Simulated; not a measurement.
Input file for the program: R-wB97M-V/def2-TZVPPD on CH4 (SMILES C) with ghost functions, monomers drawn apart or pushed together. Files ending in .json are basis or fitting sets from the Basis Set Exchange.

Input:
```yaml
crystal:
  periodic: [false, false, false]
  atoms:
    - {symbol: C, position_ang: [-0.06824196, 0.02252586, 0.09792465]}
    - {symbol: H, position_ang: [0.13407611, -0.23224213, -0.94107395]}
    - {symbol: H, position_ang: [0.63390243, -0.50677111, 0.74136427]}
    - {symbol: H, position_ang: [0.04871745, 1.09984186, 0.22239125]}
    - {symbol: H, position_ang: [-1.09088199, -0.27278662, 0.33653979]}
basis:
  gaussian:
    orbitals: def2-TZVPPD.json
    ghost_atoms:
      - {symbol: O, position_ang: [1.20814972, -0.65972372, 4.55099389]}
      - {symbol: C, position_ang: [0.38919193, 0.06832980, 5.03482159]}
      - {symbol: O, position_ang: [-0.53114344, 0.76505351, 4.35080339]}
      - {symbol: H, position_ang: [0.27911172, 0.26560806, 6.10886513]}
      - {symbol: H, position_ang: [-0.41288776, 0.57378916, 3.40421787]}
hamiltonian:
  xc: {name: wB97M-V}
scf: {lower_state_search: off}
```

The head of its log:

```
WARN dft: RAYON_NUM_THREADS=1 ignored (pool sized by the plan → 1); use --threads N
Functional definition: wB97M-V
these checks for a lower state are left out or cut short: stability, starts, cluster_reference, orbital_swaps, neighbouring_geometries, increment
integrals: 0.17 GiB planned
1034 factors; their error is unknown
integrals: 0.21 GiB planned
351 factors; integrals over basis functions are off by at most 3.7e-5 eV
mean field: 1.44 GiB planned
mean field evaluation 1: about -1099.4812 eV, gradient 3.4e1 eV
mean field evaluation 2: about -1100.6554 eV, gradient 2.3e1 eV
```

Question: Give the final energy of this run.

Answer: -40.4928 hartree.
